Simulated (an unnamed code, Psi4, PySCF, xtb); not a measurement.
Complex: H2O (SMILES O) (first 3 atoms) with CH4O (SMILES CO); geometry from B3LYP-D3(BJ)/def2-TZVP.
(charge 0, multiplicity 1):
```xyz
9

O      0.145    -0.008    -0.153
H     -0.323    -0.706    -0.624
H     -0.146     0.819    -0.552
C      0.650    -0.251     3.439
O     -0.517    -0.062     2.660
H      1.152    -1.200     3.214
H      0.346    -0.266     4.486
H      1.375     0.562     3.306
H     -0.263    -0.048     1.725
```

Interaction energies are E(AB) − E(A) − E(B) at the monomers' geometry in the complex; basis-set methods are counterpoise corrected. Rows marked so take none.

Frozen-core correlation. CBS(a, b) extrapolates the correlation energy as X⁻³ and adds the Hartree–Fock energy of set b. Rows in 6-311+G**, 6-31G*, STO-3G carry no dispersion term and start afresh at each structure (6-31G* with six Cartesian d functions).

Run with the unnamed code; Psi4 for SAPT; PySCF for 6-311+G** rows, 6-31G* rows, STO-3G rows; xtb for the GFN methods. Values without a source in brackets are computed.

| level | interaction energy (meV) |
|---|---|
| GFN2-xTB | -204.1 |
| HF/STO-3G (no counterpoise) | -257.2 |
| HF/6-31G* | -201.7 |
| B3LYP/6-311+G** (no counterpoise) | -243.3 |
| wB97X-V/def2-TZVPPD | -220.1 |
| B2PLYP/def2-TZVPPD | -201.1 |
| SCS-MP2/aug-cc-pVTZ | [?] |
| MP2/CBS(aug-cc-pVTZ, aug-cc-pVQZ) + ΔCCSD(T)/aug-cc-pVDZ | -219.5 |
| SAPT0/jun-cc-pV(D+d)Z | -223.4 |

Q: Some entries are withheld; supply them.

A: 
- SCS-MP2/aug-cc-pVTZ, interaction energy (meV): -184.7
